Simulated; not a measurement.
# BClFH: molecular dynamics

Aim: follow the molecule's vibrations and see whether its bonds hold. The start is relaxed first. Runs: 150 steps of 0.5 fs at constant energy, with velocities drawn for 500 K; 150 steps of 0.5 fs under a Langevin thermostat at 300 K. SMILES of the start: FBCl.

All numbers below are computed with an electronic-structure code (RKS PBE-D4/def2-SVP).

**1. Starting point**

Bond lengths: B1–Cl2 1.860 Å, B1–H3 1.190 Å, B1–F4 1.320 Å. Angles: Cl2–B1–H3 120.0°, Cl2–B1–F4 120.0°, H3–B1–F4 120.0°.

Coordinates:

```xyz
4

B     0.0000    0.0000    0.0000
Cl    0.0000    0.0000    1.8600
H     1.0305    0.0000   -0.5950
F    -1.1431    0.0000   -0.6600
```

**2. Relaxing the start**

File input.yaml:

```yaml
crystal:
  periodic: [false, false, false]
  atoms:
    - { symbol: B, position_ang: [0.0, 0.0, 0.0] }
    - { symbol: Cl, position_ang: [0.0, 0.0, 1.86] }
    - { symbol: H, position_ang: [1.0305, 0.0, -0.595] }
    - { symbol: F, position_ang: [-1.1431, 0.0, -0.66] }
basis:
  gaussian: { orbitals: def2-SVP }
hamiltonian:
  xc: pbe
  dispersion: d4
relax:
  f_tol: 0.02
  max_steps: 40
```

The run is started by

```console
dft run input.yaml --threads 1 --pin off --max-ram 2048MiB --backend cpu --events-out ev --progress --plain --runs-dir out
```

The log of the run (excerpt; [...] marks lines left out):

```text
Warning: RAYON_NUM_THREADS=1 ignored (pool sized by the plan → 1); use --threads N
[...]
Functional definition: PBE
[...]
555 factors; their error is unknown
[...]
mean field -15918.97587157 eV, -585.0115730108 hartree, gradient 2.0e-5 eV, S^2 0.000000; 0 other end points of the search recorded, 0 dependent functions left out
[...]
reference -15918.97589511 eV, -585.0115738759 hartree; 16, 16 occupied and 35, 35 virtual orbitals, 555 factors
relax step   1: F+E_penalty+E_count = -15919.02516458 eV  Δ(F+E_penalty+E_count) = +0.000e0 eV  max|allowed force component| = 1.889e0 eV/Å  Δτ_max = 0.0000 Å  (24 SCF iters, accepted)
[...]
relax step   5: F+E_penalty+E_count = -15919.14092428 eV  Δ(F+E_penalty+E_count) = -1.645e-4 eV  max|allowed force component| = 3.904e-2 eV/Å  Δτ_max = 0.0026 Å  (24 SCF iters, accepted)
[...]
relax step   6: F+E_penalty+E_count = -15919.14095040 eV  Δ(F+E_penalty+E_count) = -2.612e-5 eV  max|allowed force component| = 7.982e-4 eV/Å  Δτ_max = 0.0009 Å  (19 SCF iters, accepted)
555 factors; their error is unknown
mean field -15919.09105391 eV, -585.0158058836 hartree, gradient 4.0e-5 eV, S^2 0.000000; 1 other end points of the search recorded, 0 dependent functions left out
[...]
reference -15919.09107729 eV, -585.0158067430 hartree; 16, 16 occupied and 35, 35 virtual orbitals, 555 factors
Total energy: -15919.14097378 eV, -585.0176404051 hartree
Atom 0 at     0.003095     0.000000     0.028522 Å, force     0.000641     0.000000    -0.000175 eV/Å
Atom 1 at    -0.014246    -0.000000     1.782970 Å, force    -0.000321    -0.000000    -0.000093 eV/Å
Atom 2 at     1.047672    -0.000000    -0.584840 Å, force    -0.000798    -0.000000    -0.000035 eV/Å
Atom 3 at    -1.149122    -0.000000    -0.621652 Å, force     0.000478    -0.000000     0.000303 eV/Å
Dipole moment:     0.096408     0.000000    -0.033814 e Å
```

Run time: 5.2 s. Hardware: 1 thread of Arm Neoverse V2, shared host; peak memory 0.12 GiB.

Relaxation path:

| step | energy from step 1 (eV) | largest force component (eV/Å) |
| --- | --- | --- |
| 1 | 0.0000 | 1.8890 |
| 2 | -0.0870 | 1.1121 |
| 3 | -0.1144 | 0.1499 |
| 4 | -0.1156 | 0.0821 |
| 5 | -0.1158 | 0.0390 |
| 6 | -0.1158 | 0.0008 |

Step 1 is the start.

After: Bond lengths: B1–Cl2 1.755 Å, B1–H3 1.211 Å, B1–F4 1.323 Å. Angles: Cl2–B1–H3 121.0°, Cl2–B1–F4 118.9°, H3–B1–F4 120.1°.

**3. Run 1**

150 steps of 0.5 fs at constant energy, with velocities drawn for 500 K, from the relaxed start. H is given a mass of 10 u.

File input.yaml:

```yaml
crystal:
  periodic: [false, false, false]
  atoms:
    - { symbol: B, position_ang: [0.003095, 0.0, 0.028522] }
    - { symbol: Cl, position_ang: [-0.014246, 0.0, 1.78297] }
    - { symbol: H, position_ang: [1.047672, 0.0, -0.58484] }
    - { symbol: F, position_ang: [-1.149122, 0.0, -0.621652] }
basis:
  gaussian: { orbitals: def2-SVP }
hamiltonian:
  xc: pbe
  dispersion: d4
md:
  timestep: 0.5
  n_steps: 150
  ensemble: nve
  temperature: 500.0
  initial_velocities: maxwell_boltzmann
  seed: 850061
  masses: [{ species: H, mass: 10.0 }]
```

The run is started by

```console
dft run input.yaml --threads 1 --pin off --max-ram 2048MiB --backend cpu --events-out ev --progress --plain --runs-dir out
```

The log of the run (excerpt; [...] marks lines left out):

```text
Warning: RAYON_NUM_THREADS=1 ignored (pool sized by the plan → 1); use --threads N
[...]
[... 1 set-up line as earlier in the session ...]
[...]
555 factors; their error is unknown
[...]
mean field -15919.09105278 eV, -585.0158058420 hartree, gradient 3.0e-5 eV, S^2 0.000000; 0 other end points of the search recorded, 0 dependent functions left out
[...]
reference -15919.09107614 eV, -585.0158067006 hartree; 16, 16 occupied and 35, 35 virtual orbitals, 555 factors
md step     0: t =     0.00 fs  T =   500.0 K  F+E_penalty+E_count = -15919.14094927 eV  E_kin = 0.129260 eV  conserved = -15919.01168927 eV  (24 SCF iters)
[...]
md step    19: t =     9.50 fs  T =   121.4 K  F+E_penalty+E_count = -15919.04280575 eV  E_kin = 0.031373 eV  conserved = -15919.01143243 eV  (25 SCF iters)
[...]
md step    38: t =    19.00 fs  T =   170.2 K  F+E_penalty+E_count = -15919.05546945 eV  E_kin = 0.044001 eV  conserved = -15919.01146845 eV  (25 SCF iters)
[...]
md step    57: t =    28.50 fs  T =   340.4 K  F+E_penalty+E_count = -15919.09956994 eV  E_kin = 0.088011 eV  conserved = -15919.01155857 eV  (25 SCF iters)
[...]
md step    74: t =    37.00 fs  T =   182.3 K  F+E_penalty+E_count = -15919.05860375 eV  E_kin = 0.047136 eV  conserved = -15919.01146737 eV  (24 SCF iters)
md step    75: t =    37.50 fs  T =   174.9 K  F+E_penalty+E_count = -15919.05667860 eV  E_kin = 0.045221 eV  conserved = -15919.01145755 eV  (24 SCF iters)
```

**4. The log goes on: dynamics from the start**

Output, continued (excerpt; [...] marks lines left out):

```text
md step    76: t =    38.00 fs  T =   171.1 K  F+E_penalty+E_count = -15919.05567555 eV  E_kin = 0.044224 eV  conserved = -15919.01145128 eV  (24 SCF iters)
[...]
md step    94: t =    47.00 fs  T =   336.7 K  F+E_penalty+E_count = -15919.09858476 eV  E_kin = 0.087031 eV  conserved = -15919.01155351 eV  (24 SCF iters)
[...]
md step   112: t =    56.00 fs  T =   203.5 K  F+E_penalty+E_count = -15919.06405853 eV  E_kin = 0.052612 eV  conserved = -15919.01144670 eV  (27 SCF iters)
[...]
md step   130: t =    65.00 fs  T =   119.2 K  F+E_penalty+E_count = -15919.04225832 eV  E_kin = 0.030821 eV  conserved = -15919.01143773 eV  (25 SCF iters)
[...]
md step   148: t =    74.00 fs  T =   424.1 K  F+E_penalty+E_count = -15919.12129757 eV  E_kin = 0.109641 eV  conserved = -15919.01165617 eV  (24 SCF iters)
[...]
md step   149: t =    74.50 fs  T =   438.4 K  F+E_penalty+E_count = -15919.12500704 eV  E_kin = 0.113335 eV  conserved = -15919.01167246 eV  (24 SCF iters)
[...]
md step   150: t =    75.00 fs  T =   443.0 K  F+E_penalty+E_count = -15919.12620142 eV  E_kin = 0.114520 eV  conserved = -15919.01168132 eV  (23 SCF iters)
Total energy: -15919.12622475 eV, -585.0170983882 hartree
Atom 0 at    -0.001682     0.030399     0.017991 Å, force     0.065823    -0.385052     0.243059 eV/Å
Atom 1 at    -0.012359    -0.002098     1.774959 Å, force    -0.039565     0.102414     0.024200 eV/Å
Atom 2 at     1.069634    -0.011596    -0.551917 Å, force    -0.178692     0.148780    -0.167780 eV/Å
Atom 3 at    -1.161485    -0.007278    -0.618042 Å, force     0.152434     0.133859    -0.099479 eV/Å
Dipole moment:     0.097021     0.015930    -0.048443 e Å
```

Run time: 91 s. Hardware: 1 thread of Arm Neoverse V2, shared host; peak memory 0.091 GiB.

**5. What the atoms did**

One step in 8; energies are changes from step 0:

| time (fs) | T (K) | potential energy change (meV/atom) | total energy change (meV/atom) |
| --- | --- | --- | --- |
| 0.0 | 500 | 0.0 | 0.00 |
| 4.0 | 262 | 15.4 | 0.05 |
| 8.0 | 84 | 27.0 | 0.07 |
| 12.0 | 253 | 16.0 | 0.04 |
| 16.0 | 325 | 11.3 | 0.02 |
| 20.0 | 124 | 24.4 | 0.07 |
| 24.0 | 195 | 19.7 | 0.05 |
| 28.0 | 339 | 10.4 | 0.03 |
| 32.0 | 305 | 12.6 | 0.04 |
| 36.0 | 205 | 19.1 | 0.05 |
| 40.0 | 195 | 19.8 | 0.06 |
| 44.0 | 322 | 11.5 | 0.03 |
| 48.0 | 322 | 11.6 | 0.03 |
| 52.0 | 184 | 20.5 | 0.05 |
| 56.0 | 204 | 19.2 | 0.06 |
| 60.0 | 400 | 6.5 | 0.01 |
| 64.0 | 195 | 19.8 | 0.05 |
| 68.0 | 29 | 30.5 | 0.08 |
| 72.0 | 293 | 13.4 | 0.04 |
| 75.0 | 443 | 3.7 | 0.00 |

time (fs), T (K) and a bar:
```
      0.0        500 ##############################
      3.5        304 #################
      6.5        104 ####
     10.0        144 #######
     13.0        302 #################
     16.5        307 #################
     19.5        145 #######
     23.0        144 #######
     26.0        297 #################
     29.5        336 ###################
     32.5        296 #################
     36.0        205 ###########
     39.0        175 #########
     42.5        280 ################
     45.5        341 ####################
     49.0        297 #################
     52.0        184 #########
     55.5        179 #########
     58.5        356 #####################
     62.0        343 ####################
     65.0        119 #####
     68.5         42 
     71.5        250 ##############
     75.0        443 ##########################
```

**6. Snapshots as a file**

Positions (Å) and forces (eV/Å):

```xyz
4
time_fs=9.5 T=121 dE=0.0981
B    -0.022    0.031    0.055    1.523   -0.417   -1.366
Cl   -0.015   -0.003    1.798   -0.101    0.095    0.106
H     1.078   -0.013   -0.638   -1.268    0.192    1.001
F    -1.149   -0.006   -0.636   -0.154    0.130    0.259
4
time_fs=19.0 T=170 dE=0.0855
B     0.037    0.032    0.001   -2.101   -0.400    1.116
Cl   -0.018   -0.003    1.812    0.163    0.120   -1.208
H     1.025   -0.011   -0.623    0.983    0.117   -0.408
F    -1.150   -0.007   -0.639    0.955    0.163    0.499
4
time_fs=28.0 T=339 dE=0.0416
B    -0.005    0.004    0.010    1.183   -0.038    1.230
Cl   -0.018   -0.001    1.802    0.029    0.013   -0.691
H     1.023    0.001   -0.622    0.206    0.017    0.099
F    -1.125   -0.001   -0.626   -1.418    0.009   -0.638
4
time_fs=37.5 T=175 dE=0.0843
B    -0.001   -0.027    0.081    0.292    0.369   -2.530
Cl   -0.017    0.002    1.779   -0.059   -0.073    1.264
H     1.044    0.014   -0.614   -0.546   -0.162    0.697
F    -1.141    0.005   -0.628    0.313   -0.135    0.569
4
time_fs=47.0 T=337 dE=0.0424
B     0.025   -0.032    0.015   -1.574    0.387    0.742
Cl   -0.016    0.003    1.777    0.095   -0.113   -0.131
H     1.036    0.014   -0.563    0.979   -0.119   -0.657
F    -1.151    0.006   -0.614    0.500   -0.155    0.046
4
time_fs=56.0 T=204 dE=0.0769
B    -0.016   -0.009   -0.017    1.827    0.104    1.922
Cl   -0.015    0.001    1.776   -0.009   -0.033   -0.473
H     1.078    0.005   -0.548   -0.306   -0.045   -0.275
F    -1.153    0.001   -0.603   -1.512   -0.027   -1.174
4
time_fs=65.5 T=87 dE=0.1071
B     0.016    0.022    0.054   -1.013   -0.308   -1.953
Cl   -0.013   -0.001    1.769   -0.049    0.063    0.816
H     1.106   -0.008   -0.556   -0.839    0.118    0.233
F    -1.190   -0.006   -0.624    1.901    0.127    0.904
4
time_fs=75.0 T=443 dE=0.0147
B    -0.002    0.030    0.018    0.066   -0.385    0.243
Cl   -0.012   -0.002    1.775   -0.040    0.102    0.024
H     1.070   -0.012   -0.552   -0.179    0.149   -0.168
F    -1.161   -0.007   -0.618    0.152    0.134   -0.100
```

Reading of run 1. The temperature starts at 500 K and averages 244 K in the second half, where it ranges from 24 to 443 K. About half is expected from a start at a minimum: kinetic energy passes into potential energy until both shares match. The total energy strays from its start by at most 0.08 meV/atom, 0.5 % of the mean kinetic energy, so a step of 0.5 fs is short enough over this time. The bonding pattern survives the run.

**7. Run 2**

150 steps of 0.5 fs under a Langevin thermostat at 300 K, starting from the last frame of an earlier run, with new velocities. H is given a mass of 2.014 u.

File input.yaml:

```yaml
crystal:
  periodic: [false, false, false]
  atoms:
    - { symbol: B, position_ang: [-0.001682, 0.030399, 0.017991] }
    - { symbol: Cl, position_ang: [-0.012359, -0.002098, 1.774959] }
    - { symbol: H, position_ang: [1.069634, -0.011596, -0.551917] }
    - { symbol: F, position_ang: [-1.161485, -0.007278, -0.618042] }
basis:
  gaussian: { orbitals: def2-SVP }
hamiltonian:
  xc: pbe
  dispersion: d4
md:
  timestep: 0.5
  n_steps: 150
  ensemble: nvt_langevin
  temperature: 300.0
  initial_velocities: maxwell_boltzmann
  seed: 728604
  friction: 0.005
  masses: [{ species: H, mass: 2.014 }]
```

The run is started by

```console
dft run input.yaml --threads 1 --pin off --max-ram 2048MiB --backend cpu --events-out ev --progress --plain --runs-dir out
```

The log of the run (excerpt; [...] marks lines left out):

```text
Warning: RAYON_NUM_THREADS=1 ignored (pool sized by the plan → 1); use --threads N
[...]
[... 1 set-up line as earlier in the session ...]
[...]
555 factors; their error is unknown
[...]
mean field -15919.07623609 eV, -585.0152613390 hartree, gradient 4.0e-5 eV, S^2 0.000000; 0 other end points of the search recorded, 0 dependent functions left out
[...]
reference -15919.07625942 eV, -585.0152621963 hartree; 16, 16 occupied and 35, 35 virtual orbitals, 555 factors
md step     0: t =     0.00 fs  T =   225.0 K  F+E_penalty+E_count = -15919.12620035 eV  E_kin = 0.116334 eV  (22 SCF iters)
[...]
md step    19: t =     9.50 fs  T =   225.9 K  F+E_penalty+E_count = -15919.09383102 eV  E_kin = 0.116785 eV  (23 SCF iters)
[...]
md step    38: t =    19.00 fs  T =   363.5 K  F+E_penalty+E_count = -15919.12722846 eV  E_kin = 0.187940 eV  (24 SCF iters)
[...]
md step    57: t =    28.50 fs  T =   195.7 K  F+E_penalty+E_count = -15919.05861287 eV  E_kin = 0.101199 eV  (21 SCF iters)
[...]
md step    74: t =    37.00 fs  T =   236.9 K  F+E_penalty+E_count = -15919.07944391 eV  E_kin = 0.122481 eV  (24 SCF iters)
md step    75: t =    37.50 fs  T =   241.5 K  F+E_penalty+E_count = -15919.07697973 eV  E_kin = 0.124883 eV  (24 SCF iters)
```

**8. More of the same log: dynamics from the last frame of an earlier run**

The log, continued (excerpt; [...] marks lines left out):

```text
md step    76: t =    38.00 fs  T =   217.6 K  F+E_penalty+E_count = -15919.07602754 eV  E_kin = 0.112514 eV  (24 SCF iters)
[...]
md step    94: t =    47.00 fs  T =   312.2 K  F+E_penalty+E_count = -15919.08188601 eV  E_kin = 0.161435 eV  (24 SCF iters)
[...]
md step   112: t =    56.00 fs  T =   232.3 K  F+E_penalty+E_count = -15919.05869569 eV  E_kin = 0.120106 eV  (21 SCF iters)
[...]
md step   130: t =    65.00 fs  T =   260.0 K  F+E_penalty+E_count = -15919.05534993 eV  E_kin = 0.134443 eV  (20 SCF iters)
[...]
md step   148: t =    74.00 fs  T =   219.4 K  F+E_penalty+E_count = -15919.04564474 eV  E_kin = 0.113456 eV  (20 SCF iters)
[...]
md step   149: t =    74.50 fs  T =   223.5 K  F+E_penalty+E_count = -15919.04622657 eV  E_kin = 0.115548 eV  (17 SCF iters)
[...]
md step   150: t =    75.00 fs  T =   235.8 K  F+E_penalty+E_count = -15919.05001010 eV  E_kin = 0.121920 eV  (24 SCF iters)
Total energy: -15919.05003345 eV, -585.0142984097 hartree
Atom 0 at     0.167055    -0.249437    -0.036247 Å, force    -2.349443     0.928499     0.566721 eV/Å
Atom 1 at    -0.280702     0.108941     1.666800 Å, force     0.566375    -0.292457    -0.717165 eV/Å
Atom 2 at     1.181459    -0.654431    -0.435882 Å, force     1.176822    -0.439225    -0.106106 eV/Å
Atom 3 at    -0.815356     0.001917    -0.915134 Å, force     0.606246    -0.196817     0.256550 eV/Å
Dipole moment:     0.145986    -0.057477    -0.037457 e Å
```

It took 94 s on 1 thread of Arm Neoverse V2, shared host; peak memory 0.091 GiB.

**9. The trajectory**

The trajectory, every 11 steps (energies from step 0):

| time (fs) | T (K) | potential energy change (meV/atom) |
| --- | --- | --- |
| 0.0 | 225 | 0.0 |
| 5.5 | 127 | 8.4 |
| 11.0 | 227 | 10.2 |
| 16.5 | 333 | -0.3 |
| 22.0 | 275 | 7.7 |
| 27.5 | 215 | 14.0 |
| 33.0 | 209 | 12.9 |
| 38.5 | 242 | 12.2 |
| 44.0 | 374 | -0.2 |
| 49.5 | 288 | 9.8 |
| 55.0 | 248 | 13.7 |
| 60.5 | 389 | 3.3 |
| 66.0 | 298 | 15.8 |
| 71.5 | 284 | 10.7 |
| 75.0 | 236 | 19.0 |

time (fs), T (K) and a bar:
```
      0.0        225 ########
      3.5        161 
      6.5        157 
     10.0        229 #########
     13.0        231 #########
     16.5        333 #####################
     19.5        355 ########################
     23.0        259 ############
     26.0        248 ###########
     29.5        176 ##
     32.5        193 ####
     36.0        232 #########
     39.0        272 ##############
     42.5        408 ##############################
     45.5        338 ######################
     49.0        292 ################
     52.0        333 #####################
     55.5        255 ############
     58.5        315 ###################
     62.0        382 ###########################
     65.0        260 ############
     68.5        375 ##########################
     71.5        284 ###############
     75.0        236 #########
```

**10. Snapshots as a file**

Extended XYZ, with forces in eV/Å:

```xyz
4
time_fs=9.5 T=226 dE=0.0324
B     0.004    0.012    0.049    0.469   -0.426   -0.895
Cl   -0.041    0.002    1.768   -0.236    0.110    0.899
H     1.122   -0.073   -0.467   -0.575    0.181   -0.140
F    -1.123   -0.001   -0.657    0.341    0.134    0.136
4
time_fs=19.0 T=363 dE=-0.0010
B     0.034   -0.038    0.034   -0.367    0.028   -0.247
Cl   -0.081    0.014    1.773   -0.036    0.002    0.190
H     1.073   -0.102   -0.542    0.582   -0.037   -0.085
F    -1.064   -0.002   -0.704   -0.179    0.006    0.142
4
time_fs=28.0 T=190 dE=0.0620
B     0.049   -0.085   -0.002    1.162    0.447    0.450
Cl   -0.123    0.023    1.780    0.193   -0.180   -0.840
H     1.126   -0.115   -0.629   -0.368   -0.174    0.735
F    -1.018    0.007   -0.741   -0.987   -0.092   -0.345
4
time_fs=37.5 T=242 dE=0.0492
B     0.102   -0.093   -0.015   -1.713    0.499    0.847
Cl   -0.158    0.033    1.764    0.321   -0.161   -0.973
H     1.144   -0.187   -0.543    0.985   -0.197   -0.177
F    -0.987    0.012   -0.781    0.407   -0.141    0.303
4
time_fs=47.0 T=312 dE=0.0443
B     0.091   -0.081    0.002    1.253   -0.381   -0.196
Cl   -0.192    0.048    1.723   -0.046    0.060    0.177
H     1.285   -0.306   -0.400   -1.326    0.293    0.191
F    -0.941    0.015   -0.815    0.120    0.028   -0.171
4
time_fs=56.0 T=232 dE=0.0675
B     0.121   -0.123    0.021   -1.575    0.196   -0.420
Cl   -0.220    0.065    1.687   -0.199    0.160    1.198
H     1.188   -0.386   -0.318    1.485   -0.334   -0.702
F    -0.890    0.013   -0.835    0.289   -0.022   -0.075
4
time_fs=65.5 T=282 dE=0.0685
B     0.115   -0.184    0.006    1.889   -0.615   -0.455
Cl   -0.255    0.083    1.674    0.069    0.052    0.693
H     1.261   -0.562   -0.432   -1.152    0.407    0.641
F    -0.837    0.007   -0.859   -0.806    0.155   -0.879
4
time_fs=75.0 T=236 dE=0.0762
B     0.167   -0.249   -0.036   -2.349    0.928    0.567
Cl   -0.281    0.109    1.667    0.566   -0.292   -0.717
H     1.181   -0.654   -0.436    1.177   -0.439   -0.106
F    -0.815    0.002   -0.915    0.606   -0.197    0.257
```

Reading of run 2. Against a set 300 K the second half averages 313 K with a spread of 53 K. The bonds all hold.

**11. Outcome**

| quantity | value |
| --- | --- |
| relaxation of the start | 5 moves, 0.116 eV lower |
| run 1: length | 150 steps of 0.5 fs |
| run 1: temperature, first and last step | 500 and 443 K |
| run 1: temperature, second half | mean 244 K, from 24 to 443 K |
| run 1: potential energy, second half | +17 meV/atom from this run's first step |
| run 1: largest change of the total energy | 0.08 meV/atom |
| run 1: bonds formed or broken | 0 |
| run 2: length | 150 steps of 0.5 fs |
| run 2: temperature, first and last step | 225 and 236 K |
| run 2: temperature, second half | mean 313 K, from 213 to 413 K |
| run 2: potential energy, second half | +10 meV/atom from this run's first step |
| run 2: bonds formed or broken | 0 |

**Reading.** Mean temperatures of the second halves: 244 K, 313 K. No bond formed or broke in any run. A run of 75 fs with 4 atoms shows the motion but fixes no equilibrium value. The nuclei move classically, without zero-point motion, which matters most for hydrogen.
